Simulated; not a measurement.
Born–Oppenheimer molecular dynamics of AlH4O2 (7 atoms, charge 1, multiplicity 1). It starts from a relaxed structure.

Method: RKS PBE0/def2-SVP.

```yaml
ensemble: NVT, Nosé–Hoover chain
time_step: 0.5 fs
steps_asked: 250
set_temperature: 200 K
thermostat: time constant 3 fs, chain length 1
seed: 372791
```

First frame:

```xyz
7
Properties=species:S:1:pos:R:3
O -1.208 -1.005 -0.236
Al -0.071 0.051 -0.796
O 0.732 0.511 0.835
H -1.924 -1.587 -0.497
H 0.591 0.790 -1.987
H 0.413 0.119 1.669
H 1.468 1.121 1.013
```

(1) What does the run give?

(2) What happens to the structure?

(3) How do temperature and energy run in time?

Results:

(1) All steps were run.

```yaml
steps_done: 250
time_covered: 125 fs
mean_temperature_over_the_second_half: 205 K
spread_of_the_potential_energy_over_the_second_half: 11.9 meV per atom
mean_potential_energy_of_the_second_half_above_the_start: 24.1 meV per atom
```

The conserved energy stayed within 0.6 meV per atom of its start (net change 0.028 meV per atom), so the integration is sound. A run of 0.12 ps of so small a system gives no equilibrium averages. Limits of this set-up: the dipole of an ion depends on the origin.

(2) The same pairs are bonded in the first frame and the last. Pairs count as bonded within 1.25 times the sum of covalent radii (0.12 Å more for H–H). Another seed would give other details.

(3) 
| time (fs) | T (K) | potential energy less start (eV) | conserved less start (meV/atom) |
| --- | --- | --- | --- |
| 0.0 | 200 | 0.000 | 0.00 |
| 10.0 | 192 | 0.178 | 0.29 |
| 20.0 | 142 | 0.266 | 0.34 |
| 30.0 | 301 | 0.144 | 0.03 |
| 40.0 | 180 | 0.091 | 0.16 |
| 50.0 | 149 | 0.087 | 0.19 |
| 60.0 | 238 | 0.155 | 0.11 |
| 70.0 | 246 | 0.226 | 0.15 |
| 80.0 | 138 | 0.178 | 0.31 |
| 90.0 | 184 | 0.042 | 0.05 |
| 100.0 | 253 | 0.074 | 0.09 |
| 110.0 | 130 | 0.240 | 0.38 |
| 120.0 | 226 | 0.263 | 0.28 |

The run took 7.3 min on 1 CPU thread of a shared host.
